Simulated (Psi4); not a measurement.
**C5H10 (3-methyl-1-butene) at CAM-B3LYP/def2-SVP**

What is the energy change on altering one bond length of C5H10 (3-methyl-1-butene) at CAM-B3LYP/def2-SVP? 

The results are computed with Psi4 1.11.

## (1) The structure to begin with

C5H10 has 15 atoms, charge 0, and is taken as a singlet. SMILES: `C=CC(C)C`. The shape is that of a PBE0-D4/def2-TZVP optimisation. This is one conformer, not always the lowest.

Bond lengths: C1–C2 1.326 Å, C2–C3 1.499 Å, C3–C4 1.528 Å, C3–C5 1.518 Å, C1–H6 1.084 Å, C1–H7 1.084 Å, C2–H8 1.089 Å, C3–H9 1.100 Å, C4–H10 1.093 Å, C4–H11 1.093 Å, C4–H12 1.094 Å, C5–H13 1.092 Å, C5–H14 1.094 Å, C5–H15 1.092 Å. Some angles: C1–C2–C3 127.0°, C2–C3–C4 109.9°, C2–C3–C5 113.9°, C4–C3–C5 111.1°, C1–C2–H8 118.4°, C3–C2–H8 114.6°, C2–C1–H6 121.1°, C2–C1–H7 122.2°, C2–C3–H9 106.5°, C4–C3–H9 107.0°.

## (2) The energy at CAM-B3LYP/def2-SVP

job.py

```python
import psi4

psi4.set_memory(1600000000)
psi4.set_num_threads(1)
psi4.core.set_output_file('c5h10.out', False)

geom = psi4.geometry("""
C     -1.650600     0.611500     1.131300
C     -0.550400    -0.127700     1.102700
C      0.571800    -0.035700     0.113600
C      0.789600    -1.393500    -0.552500
C      0.391400     1.059600    -0.922200
H     -2.409300     0.455700     1.889300
H     -1.838800     1.396700     0.407500
H     -0.426900    -0.902500     1.858500
H      1.480200     0.189200     0.691400
H      0.944200    -2.181400     0.188800
H      1.663700    -1.370700    -1.208000
H     -0.080500    -1.667700    -1.155400
H      0.280400     2.041400    -0.456600
H     -0.494200     0.875200    -1.537200
H      1.255500     1.099700    -1.589100
symmetry c1
no_reorient
no_com
""")

options = {'basis': 'def2-SVP', 'puream': True, 'e_convergence': 1e-09, 'd_convergence': 1e-08, 'scf_type': 'pk', 'dft_radial_points': 99, 'dft_spherical_points': 590}
psi4.set_options(options)

E, wfn = psi4.energy("cam-b3lyp", molecule=geom, return_wfn=True)
psi4.oeprop(wfn, "MAYER_INDICES", "WIBERG_LOWDIN_INDICES", "MULLIKEN_CHARGES")
print(f'cam-b3lyp energy: {E:.10f} Eh')
```

Command:

```console
python job.py
```

c5h10.out, shortened:

```text
[...]
  Running in c1 symmetry.
[...]
  Nuclear repulsion =  177.632677160204651
[...]
  Multiplicity = 1
[...]
  Nalpha       = 20
  Nbeta        = 20
[...]
    Number of basis functions: 120
[...]
   @RKS iter   1:  -195.92917260376811   -3.28631e-01   6.36655e-03 DIIS/ADIIS
[...]
   @RKS iter  12:  -196.26189037620014   -2.10321e-12   2.49614e-09 DIIS
[...]
    Orbital Energies [Eh]
    ---------------------
    Doubly Occupied:
       1A    -10.261271     2A    -10.255475     3A    -10.248344
       4A    -10.246540     5A    -10.245721     6A     -0.893402
       7A     -0.807910     8A     -0.757805     9A     -0.683519
      10A     -0.597719    11A     -0.550406    12A     -0.516307
      13A     -0.506715    14A     -0.461545    15A     -0.444939
      16A     -0.441203    17A     -0.408605    18A     -0.395911
      19A     -0.388224    20A     -0.316962
[...]
  @RKS Final Energy:  -196.26189037620014
   => Energetics <=
    Nuclear Repulsion Energy =            177.6326771602046506
    One-Electron Energy =                -613.9853429230859092
    Two-Electron Energy =                 262.1004422339929079
    DFT Exchange-Correlation Energy =     -22.0096668473117596
    Empirical Dispersion Energy =           0.0000000000000000
    VV10 Nonlocal Energy =                  0.0000000000000000
    Total Energy =                       -196.2618903762001139
[...]
 Multipole Moments:
 ------------------------------------------------------------------------------------
     Multipole            Electronic (a.u.)      Nuclear  (a.u.)        Total (a.u.)
 ------------------------------------------------------------------------------------
 L = 1.  Multiply by 2.5417464519 to convert [e a0] to [Debye]
 Dipole X            :          4.5179295           -4.3745270            0.1434025
 Dipole Y            :         -1.2165210            1.1731420           -0.0433790
 Dipole Z            :         -8.2178913            8.1760891           -0.0418022
 Magnitude           :                                                    0.1555424
[...]
  Mulliken Charges: (a.u.)
   Center  Symbol    Alpha    Beta     Spin     Total
       1     C     3.01829  3.01829  0.00000 -0.03658
       2     C     3.02752  3.02752  0.00000 -0.05504
       3     C     3.02349  3.02349  0.00000 -0.04697
       4     C     2.99187  2.99187  0.00000  0.01627
       5     C     2.98602  2.98602  0.00000  0.02796
       6     H     0.49249  0.49249  0.00000  0.01503
       7     H     0.49396  0.49396  0.00000  0.01208
       8     H     0.50300  0.50300  0.00000 -0.00600
       9     H     0.49670  0.49670  0.00000  0.00661
      10     H     0.49526  0.49526  0.00000  0.00949
      11     H     0.49542  0.49542  0.00000  0.00917
[...]
```

Standard output:

```text
cam-b3lyp energy: -196.2618903762 Eh
```

Run time: 61 s. Hardware: 1 thread of Intel Xeon Platinum 8375C at 2.90GHz (Ice Lake), shared host; peak memory 0.97 GiB.

## (3) The distorted shape

job.dat

```
memory 1600 mb

molecule mol {
  0 1
  C     -1.824843     1.697759     1.664190
  C     -0.724643     0.958559     1.635590
  C      0.397557     1.050559     0.646490
  C      0.789600    -1.393500    -0.552500
  C      0.217157     2.145859    -0.389310
  H     -2.583543     1.541959     2.422190
  H     -2.013043     2.482959     0.940390
  H     -0.601143     0.183759     2.391390
  H      1.305957     1.275459     1.224290
  H      0.944200    -2.181400     0.188800
  H      1.663700    -1.370700    -1.208000
  H     -0.080500    -1.667700    -1.155400
  H      0.106157     3.127659     0.076290
  H     -0.668443     1.961459    -1.004310
  H      1.081257     2.185959    -1.056210
  units angstrom
  symmetry c1
}

set reference rks
set puream true
set e_convergence 1e-09
set d_convergence 1e-08
set scf_type pk
set dft_radial_points 99
set dft_spherical_points 590

e_tot, wfn = energy('cam-b3lyp/def2-SVP', return_wfn=True)
oeprop(wfn, 'MAYER_INDICES', 'MULLIKEN_CHARGES', 'QUADRUPOLE', title='CAM-B3LYP')
```

Command:

```console
psi4 -n 1 job.dat job.out
```

job.out, shortened:

```text
[...]
  Running in c1 symmetry.
[...]
  Nuclear repulsion =  159.902850216362225
[...]
  Multiplicity = 1
[...]
  Nalpha       = 20
  Nbeta        = 20
[...]
    Number of basis functions: 120
[...]
   @RKS iter   1:  -195.80825609902499   -9.12240e-01   5.98052e-03 ADIIS/DIIS
[...]
   @RKS iter  13:  -196.10443325161995   -4.46221e-12   4.64131e-09 DIIS
[...]
    Orbital Energies [Eh]
    ---------------------
    Doubly Occupied:
       1A    -10.304926     2A    -10.276868     3A    -10.264862
       4A    -10.256916     5A    -10.255419     6A     -0.877962
       7A     -0.798649     8A     -0.734192     9A     -0.702515
      10A     -0.598846    11A     -0.547702    12A     -0.497475
      13A     -0.493133    14A     -0.457146    15A     -0.451410
      16A     -0.450775    17A     -0.418187    18A     -0.401708
      19A     -0.349073    20A     -0.266462
[...]
  @RKS Final Energy:  -196.10443325161995
   => Energetics <=
    Nuclear Repulsion Energy =            159.9028502163622250
    One-Electron Energy =                -578.3654970169347962
    Two-Electron Energy =                 244.2033141794912865
    DFT Exchange-Correlation Energy =     -21.8451006305386919
    Empirical Dispersion Energy =           0.0000000000000000
    VV10 Nonlocal Energy =                  0.0000000000000000
    Total Energy =                       -196.1044332516199518
[...]
 Multipole Moments:
 ------------------------------------------------------------------------------------
     Multipole            Electronic (a.u.)      Nuclear  (a.u.)        Total (a.u.)
 ------------------------------------------------------------------------------------
 L = 1.  Multiply by 2.5417464519 to convert [e a0] to [Debye]
 Dipole X            :         -1.1661421            1.1597806           -0.0063615
 Dipole Y            :          1.3073844           -1.1068990            0.2004854
 Dipole Z            :          2.5941388           -2.5600378            0.0341010
 Magnitude           :                                                    0.2034644
 L = 2.  Multiply by 1.3450342976 to convert [e a0^2] to [Debye ang]
 Quadrupole XX       :       -184.2395494          159.6654438          -24.5741056
 Quadrupole XY       :         98.6219636          -98.9107364           -0.2887728
[...]
```

Run time: 70 s. Hardware: 1 thread of Intel Xeon Platinum 8375C at 2.90GHz (Ice Lake), shared host; peak memory 0.98 GiB.

## (4) Results

Level: CAM-B3LYP/def2-SVP.

| quantity | value |
| --- | --- |
| first shape: total energy | -196.26189 Eh |
| first shape: dipole moment | 0.40 D |
| first shape: HOMO energy | -8.62 eV |
| first shape: LUMO energy | 1.89 eV |
| first shape: HOMO–LUMO gap | 10.51 eV |
| distorted shape: total energy | -196.10443 Eh |
| distorted shape: dipole moment | 0.52 D |
| distorted shape: HOMO energy | -7.25 eV |
| distorted shape: LUMO energy | -1.20 eV |
| distorted shape: HOMO–LUMO gap | 6.05 eV |
| energy change with the C3–C4 bond stretched from 1.528 to 2.750 Å | 4.285 eV |

With the C3–C4 bond stretched from 1.528 to 2.750 Å the energy rises by 4.28 eV (99 kcal/mol). The first shape isn't relaxed at this level, so the change isn't measured from a minimum. A restricted reference can't describe the breaking bond well at this length.
